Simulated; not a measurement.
Coupled-cluster run, `OC(Cl)CF`.

```yaml
crystal:
  periodic: [false, false, false]
  atoms:
    - {symbol: O, position_ang: [-1.349966, 0.797650, -0.072703]}
    - {symbol: C, position_ang: [-0.036404, 0.616890, 0.268467]}
    - {symbol: Cl, position_ang: [1.063678, 1.664917, -0.725324]}
    - {symbol: C, position_ang: [0.402157, -0.822943, 0.132868]}
    - {symbol: F, position_ang: [0.083890, -1.274704, -1.130808]}
    - {symbol: H, position_ang: [-1.497274, 0.374295, -0.927577]}
    - {symbol: H, position_ang: [0.097296, 0.958073, 1.294704]}
    - {symbol: H, position_ang: [1.476547, -0.929696, 0.287722]}
    - {symbol: H, position_ang: [-0.151325, -1.430780, 0.855650]}
basis:
  gaussian: {orbitals: def2-SVP}
correlation: {method: ccsd_t}
```

```sh
$ dft run in.yaml --threads 4 --pin off --events-out ev --progress --plain --max-ram 10444MiB
```

Output of the program, abridged:

```
Functional definition: HF
917 factors; integrals over basis functions are off by at most 1.2e-3 eV
mean field evaluation 1: about -19358.4644 eV, gradient 3.4e1 eV
mean field evaluation 2: about -19358.5882 eV, gradient 3.4e1 eV
mean field evaluation 4: about -19361.1525 eV, gradient 3.5e0 eV
mean field evaluation 8: about -19361.1919 eV, gradient 1.5e-1 eV
mean field -19361.19201291 eV, -711.5106829871 hartree, gradient 1.2e-6 eV, S^2 0.000000; 0 other end points of the search recorded, 0 dependent functions left out
9 core orbitals not correlated: weight in the atoms' cores, before any rotation towards them, 1.000 or more for the frozen orbitals, at most 0.000 for the correlated occupied ones
reference -19361.19201291 eV, -711.5106829871 hartree; 16, 16 occupied and 69, 69 virtual orbitals, 917 factors
second order -21.22079117 eV of doubles, -0.00000000 eV of singles
cycle   1  -21.75246469 eV  change   -5.3e-1 eV  update   9.3e-2
cycle   2  -22.21273443 eV  change   -4.6e-1 eV  update   2.6e-2
cycle   3  -22.32795303 eV  change   -1.2e-1 eV  update   1.3e-2
cycle   4  -22.32426727 eV  change    3.7e-3 eV  update   2.6e-3
cycle   5  -22.32406256 eV  change    2.0e-4 eV  update   1.1e-3
cycle   6  -22.32443205 eV  change   -3.7e-4 eV  update   3.9e-4
cycle   7  -22.32419839 eV  change    2.3e-4 eV  update   1.5e-4
cycle   8  -22.32414178 eV  change    5.7e-5 eV  update   5.3e-5
cycle   9  -22.32416094 eV  change   -1.9e-5 eV  update   1.8e-5
perturbative correction -0.52951415 eV, -0.0194592860 hartree
Total energy: -19384.04568800 eV, -712.3505400557 hartree
```

It took 2.4 s on 4 threads of an INTEL XEON PLATINUM 8581C on a shared host, with 0.4 GiB of host memory at the peak.

The correlation energy is -22.854 eV, 2.3 % of it from (T); the T1 diagnostic reads 0.0101.

Hardware for the timed runs behind this: 4 threads of Intel Xeon Platinum 8581C. The machines were shared, and the program was a development build.
